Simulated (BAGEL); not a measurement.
# UHF/3-21G (density fitting with qzvpp-jkfit) run of C3H6N (SMILES NC1[CH]C1)

What is the energy change on altering one bond length of C3H6N at UHF/3-21G (density fitting with qzvpp-jkfit)? 

The calculation is run with BAGEL 1.2.2.

2 further runs of the same task are left out: 2 set aside as unsound or not needed.

### Step 1. Starting point

C3H6N: 10 atoms, total charge 0, spin state doublet. As SMILES, `NC1[CH]C1`. The shape is that of a GFN2-xTB optimisation. This is one conformer, not always the lowest.

Bond lengths: N1–C2 1.439 Å, C2–C3 1.464 Å, C2–C4 1.520 Å, C3–C4 1.460 Å, N1–H5 1.015 Å, N1–H6 1.015 Å, C2–H7 1.100 Å, C3–H8 1.068 Å, C4–H9 1.082 Å, C4–H10 1.085 Å. Some angles: N1–C2–C3 119.4°, N1–C2–C4 116.3°, C3–C2–C4 58.5°, C2–C3–C4 62.6°, C2–C4–C3 58.8°, N1–C2–H7 115.7°, C3–C2–H7 116.9°, C4–C2–H7 118.0°, C2–N1–H5 110.7°, C2–N1–H6 110.9°.

### Step 2. The energy at UHF/3-21G (density fitting with qzvpp-jkfit)

The input, calc.json:

```json
{ "bagel" : [

{
  "title" : "molecule",
  "basis" : "3-21g",
  "df_basis" : "qzvpp-jkfit",
  "angstrom" : "true",
  "geometry" : [
    { "atom" : "N", "xyz" : [   -1.234120,    0.810700,   -0.231340 ] },
    { "atom" : "C", "xyz" : [   -0.022900,    0.057900,   -0.424340 ] },
    { "atom" : "C", "xyz" : [    0.117410,   -1.254680,    0.209450 ] },
    { "atom" : "C", "xyz" : [    0.849330,   -0.140860,    0.804620 ] },
    { "atom" : "H", "xyz" : [   -1.942140,    0.530120,   -0.901830 ] },
    { "atom" : "H", "xyz" : [   -1.063880,    1.804310,   -0.345860 ] },
    { "atom" : "H", "xyz" : [    0.475980,    0.198320,   -1.394230 ] },
    { "atom" : "H", "xyz" : [    0.434030,   -2.202280,   -0.168210 ] },
    { "atom" : "H", "xyz" : [    0.454850,    0.287800,    1.715930 ] },
    { "atom" : "H", "xyz" : [    1.931440,   -0.091330,    0.735800 ] }
  ]
},
{ "title" : "uhf", "charge" : 0, "nopen" : 1 },
{ "title" : "print", "file" : "orbitals.molden", "orbitals" : "true" }

]}
```

On the command line:

```console
$ BAGEL_NUM_THREADS=1 BAGEL calc.json > calc.out
```

The program printed:

```text
* using 1 threads per process

  ===============================================================
  ===============================================================

  *** Geometry ***

  { "atom" : "N", "xyz" : [     -2.332149,      1.532001,     -0.437169 ] },
  { "atom" : "C", "xyz" : [     -0.043275,      0.109415,     -0.801886 ] },
  { "atom" : "C", "xyz" : [      0.221873,     -2.371002,      0.395803 ] },
  { "atom" : "C", "xyz" : [      1.605001,     -0.266187,      1.520511 ] },
  { "atom" : "H", "xyz" : [     -3.670113,      1.001782,     -1.704212 ] },
  { "atom" : "H", "xyz" : [     -2.010442,      3.409652,     -0.653581 ] },
  { "atom" : "H", "xyz" : [      0.899472,      0.374770,     -2.634713 ] },
  { "atom" : "H", "xyz" : [      0.820198,     -4.161706,     -0.317871 ] },
  { "atom" : "H", "xyz" : [      0.859542,      0.543863,      3.242638 ] },
  { "atom" : "H", "xyz" : [      3.649893,     -0.172589,      1.390460 ] },

  Number of auxiliary basis functions:      410

  Since a DF basis is specified, we compute 2- and 3-index integrals:
    o Being stored without compression. Storage requirement is 0.008 GB

  Number of basis functions:       48
  Number of electrons      :       31

    * METHOD: MOLECULE                             0.12

  *** Open-shell HF ***

  === Nuclear Repulsion ===
   117.3734021449

      * DIIS with orbital gradients will be used.

  === UHF iteration (3-21g) ===
      0       -170.35363456          0.04583098           0.04
      1       -170.44818888          0.01732964           0.05
      2       -170.46220866          0.00875669           0.05
      3       -170.46565428          0.00167021           0.05
      4       -170.46635846          0.00046699           0.05
      5       -170.46646476          0.00021678           0.05
      6       -170.46652191          0.00006397           0.05
      7       -170.46653337          0.00003187           0.05
      8       -170.46653758          0.00001264           0.05
      9       -170.46653822          0.00000359           0.05
     10       -170.46653830          0.00000139           0.05
     11       -170.46653832          0.00000060           0.05
     12       -170.46653832          0.00000034           0.05
     13       -170.46653832          0.00000019           0.05
     14       -170.46653832          0.00000010           0.05
     15       -170.46653832          0.00000005           0.04
     16       -170.46653832          0.00000003           0.04
     17       -170.46653832          0.00000002           0.04
     18       -170.46653832          0.00000001           0.04
    * SCF iteration converged.

    * S^2 (UHF) is 0.7619

    * Permanent dipole moment:
           (   -0.313427,    -0.191766,     0.667091) a.u.

    * METHOD: UHF                                  0.94

    * METHOD: PRINT                                0.00

  ===============================================================
```

It took 1.2 s on 1 thread of Arm Neoverse V2, shared host; peak memory 0.082 GiB.

### Step 3. The distorted shape, same level

The input, job.json:

```json
{ "bagel" : [

{
  "title" : "molecule",
  "basis" : "3-21g",
  "df_basis" : "qzvpp-jkfit",
  "angstrom" : true,
  "geometry" : [
    { "atom" : "N", "xyz" : [      -1.308940,       0.789640,      -0.085880 ] },
    { "atom" : "C", "xyz" : [      -0.097720,       0.036840,      -0.278880 ] },
    { "atom" : "C", "xyz" : [       0.042590,      -1.275740,       0.354910 ] },
    { "atom" : "C", "xyz" : [       0.774510,      -0.161920,       0.950080 ] },
    { "atom" : "H", "xyz" : [      -2.016960,       0.509060,      -0.756370 ] },
    { "atom" : "H", "xyz" : [      -1.138700,       1.783250,      -0.200400 ] },
    { "atom" : "H", "xyz" : [       0.475980,       0.198320,      -1.394230 ] },
    { "atom" : "H", "xyz" : [       0.359210,      -2.223340,      -0.022750 ] },
    { "atom" : "H", "xyz" : [       0.380030,       0.266740,       1.861390 ] },
    { "atom" : "H", "xyz" : [       1.856620,      -0.112390,       0.881260 ] }
  ]
},

{ "title" : "uhf", "nopen" : 1 },

{ "title" : "print", "file" : "orbitals.molden", "orbitals" : true }

]}
```

On the command line:

```console
$ BAGEL_NUM_THREADS=1 BAGEL job.json > job.out
```

The program printed:

```text
* using 1 threads per process

  ===============================================================
  ===============================================================

  *** Geometry ***

  { "atom" : "N", "xyz" : [     -2.473538,      1.492203,     -0.162290 ] },
  { "atom" : "C", "xyz" : [     -0.184664,      0.069618,     -0.527007 ] },
  { "atom" : "C", "xyz" : [      0.080483,     -2.410799,      0.670683 ] },
  { "atom" : "C", "xyz" : [      1.463612,     -0.305984,      1.795391 ] },
  { "atom" : "H", "xyz" : [     -3.811502,      0.961984,     -1.429332 ] },
  { "atom" : "H", "xyz" : [     -2.151831,      3.369854,     -0.378701 ] },
  { "atom" : "H", "xyz" : [      0.899472,      0.374770,     -2.634713 ] },
  { "atom" : "H", "xyz" : [      0.678809,     -4.201504,     -0.042991 ] },
  { "atom" : "H", "xyz" : [      0.718153,      0.504066,      3.517517 ] },
  { "atom" : "H", "xyz" : [      3.508503,     -0.212386,      1.665340 ] },

  Number of auxiliary basis functions:      410

  Since a DF basis is specified, we compute 2- and 3-index integrals:
    o Being stored without compression. Storage requirement is 0.008 GB

  Number of basis functions:       48
  Number of electrons      :       31

    * METHOD: MOLECULE                             0.12

  *** Open-shell HF ***

  === Nuclear Repulsion ===
   116.6965613700

      * DIIS with orbital gradients will be used.

  === UHF iteration (3-21g) ===
      0       -170.33661051          0.04586624           0.04
      1       -170.43165203          0.01771541           0.05
      2       -170.44627161          0.00903366           0.05
      3       -170.44994475          0.00174865           0.05
      4       -170.45071806          0.00049956           0.05
      5       -170.45083401          0.00023963           0.05
      6       -170.45089713          0.00007591           0.05
      7       -170.45090980          0.00003646           0.05
      8       -170.45091405          0.00001321           0.05
      9       -170.45091463          0.00000386           0.05
     10       -170.45091474          0.00000168           0.05
     11       -170.45091477          0.00000088           0.05
     12       -170.45091478          0.00000059           0.05
     13       -170.45091479          0.00000035           0.05
     14       -170.45091479          0.00000018           0.04
     15       -170.45091479          0.00000009           0.04
     16       -170.45091480          0.00000005           0.05
     17       -170.45091480          0.00000003           0.05
     18       -170.45091480          0.00000001           0.04
     19       -170.45091480          0.00000001           0.04
    * SCF iteration converged.

    * S^2 (UHF) is 0.7621

    * Permanent dipole moment:
           (   -0.272895,    -0.181500,     0.586741) a.u.

    * METHOD: UHF                                  0.98

    * METHOD: PRINT                                0.00

  ===============================================================
```

It took 1.3 s on 1 thread of Arm Neoverse V2, shared host; peak memory 0.082 GiB.

### Step 4. What came out

Level: UHF/3-21G (density fitting with qzvpp-jkfit).

| quantity | value |
| --- | --- |
| first shape: total energy | -170.46654 Eh |
| first shape: dipole moment | 1.94 D |
| first shape: ⟨S²⟩ | 0.762 |
| distorted shape: total energy | -170.45091 Eh |
| distorted shape: dipole moment | 1.71 D |
| distorted shape: ⟨S²⟩ | 0.762 |
| energy change with the C2–H7 bond stretched from 1.100 to 1.265 Å | 0.425 eV |

What this shows: With the C2–H7 bond stretched from 1.100 to 1.265 Å the energy rises by 0.43 eV (9.8 kcal/mol). The first shape isn't relaxed at this level, so the change isn't measured from a minimum.
